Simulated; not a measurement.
Final energies of phosphine in kcal/mol relative to the state "singlet", each level at its own relaxed geometry (unnamed code in def2-TZVP; correlated levels with the program's default frozen cores; open shells unrestricted; singlets unrestricted at r2SCANh, unrestricted at CAM-B3LYP, restricted at MP2, restricted at CCSD(T)). Multiplicity 5 is not shown (unconverged, doubtful, dissociated or too high). An optimiser finds the nearest stationary point, so a lower structure may exist.

The multiplicity alone is fixed; the levels may sit in different spatial states of the open shells.

CCSD(T) started from a stationary point reached with r2SCANh/def2-TZVP; MP2 started from a stationary point reached with r2SCANh/def2-TZVP, and so inherits that basin.

The structure taken as zero, at frozen-core CCSD(T)/def2-TZVP:

```xyz
4

P      0.0402    -0.0009     0.5722
H     -0.4719     1.1017    -0.1568
H      1.1673    -0.1523    -0.2740
H     -0.7357    -0.9485    -0.1414
```
Charge 0, spin multiplicity 1.

```tsv
state	ends at CCSD(T) as	r2SCANh	CAM-B3LYP	MP2	CCSD(T)
triplet	bonds of the start (C2v)	72.5	78.3	80.9	…
singlet	bonds of the start (C3v)	0.0	0.0	0.0	0.0
```

**Question.** Estimate the withheld CCSD(T) energies.

**Answer.** 
- triplet, CCSD(T): 80.5
